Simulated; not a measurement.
# H5PSi: active-space calculation from a Python script

A script is to give an active-space calculation; the system is H5PSi. SMILES: [SiH3]P.

Program: an electronic-structure code through its Python package. Level of theory: SC-NEVPT2/cc-pVDZ. These are calculated values, not measurements.

### 1 The structure

Bond lengths: Si1–P2 2.234 Å, Si1–H3 1.462 Å, Si1–H4 1.462 Å, Si1–H5 1.465 Å, P2–H6 1.383 Å, P2–H7 1.383 Å. Angles: Si1–P2–H6 95.7°, Si1–P2–H7 95.8°, H6–P2–H7 92.2°, P2–Si1–H3 106.9°, P2–Si1–H4 106.8°, P2–Si1–H5 113.1°, H3–Si1–H4 111.1°, H3–Si1–H5 109.5°, H4–Si1–H5 109.5°.

The script holds or builds the structure itself.

### 2 The code

File h5psi.py:

```python
import dft
from ase import Atoms


def main() -> None:
    atoms = Atoms(["Si", "P", "H", "H", "H", "H", "H"], positions=[
        (-0.64083, -0.36155, -0.39592),
        (1.06131, -0.00912, 1.00768),
        (-1.8255, -0.60294, 0.42634),
        (-0.29892, -1.54433, -1.18463),
        (-0.89051, 0.76891, -1.29366),
        (0.66468, 1.26024, 1.38712),
        (1.92976, 0.48879, 0.05306),
    ])
    system = dft.Crystal.molecule_from_ase(atoms)

    model = system.calculation()
    model = model.basis(gaussian="cc-pVDZ")
    model = model.correlation(active_electrons=2, active_orbitals=2)
    for method in ["sc_nevpt2"]:
        rep = (model if method is None else model.correlation(method)).run().report
        space = rep["configurations"]
        state = space["states"][0]
        print(method or "casscf", f"total {rep['free_energy_ev'] / 27.211386246:.6f} Ha, active-space state {state['energy']['hartree']:.6f} Ha, mean field {rep['reference_energy_ev'] / 27.211386246:.6f} Ha")
        print("  determinants", state["n_determinants"], " natural occupations", [round(n, 3) for n in space["natural_occupations"]])
    print("effectively unpaired electrons, sum of min(n, 2 - n):", round(sum(min(n, 2 - n) for n in space["natural_occupations"]), 3))


if __name__ == "__main__":
    main()
```

### 3 The calls as engine input

The package turns the script's settings into the engine's input:

```yaml
crystal:
  periodic: [false, false, false]
  atoms:
    - { symbol: Si, position_ang: [-0.64083, -0.36155, -0.39592] }
    - { symbol: P, position_ang: [1.06131, -0.00912, 1.00768] }
    - { symbol: H, position_ang: [-1.8255, -0.60294, 0.42634] }
    - { symbol: H, position_ang: [-0.29892, -1.54433, -1.18463] }
    - { symbol: H, position_ang: [-0.89051, 0.76891, -1.29366] }
    - { symbol: H, position_ang: [0.66468, 1.26024, 1.38712] }
    - { symbol: H, position_ang: [1.92976, 0.48879, 0.05306] }
basis:
  gaussian:
    orbitals: cc-pVDZ
correlation:
  method: sc_nevpt2
  active_space:
    window:
      electrons: 2
      orbitals: 2
```

### 4 The run

The run is started by

```console
python h5psi.py
```

Log:

```text
RunWarning: the results are in doubt because another end's mean lies 0.096 eV lower, and its corrected mean 0.043 eV higher
sc_nevpt2 total -632.802608 Ha, active-space state -632.580591 Ha, mean field -632.570246 Ha
  determinants 4  natural occupations [1.976, 0.024]
effectively unpaired electrons, sum of min(n, 2 - n): 0.049
```

(Warnings from the package without file and line.)

Wall time 4.2 s (1 thread of Arm Neoverse V2, shared host); peak memory 0.18 GiB.

### 5 The run's own record

The report of the run holds:

```tsv
item	value
SCF cycles in all	10
orbitals	61
total energy (eV)	-17219.43620
```

### 6 What came out

```
           quantity           value
       total energy  -17219.4362 eV
natural occupations    1.976, 0.024
```

**Reading.** The natural occupations stay near whole numbers, so one determinant describes the state well. Caveats:
- The geometry is a force-field or estimated start, not a minimum of this method, and the basis set is short of its limit. The active space starts as a window about the frontier orbitals and is then optimised, not chosen by chemistry.
- A lower CASSCF solution was found and passed over, so the printed active-space state isn't the lowest.
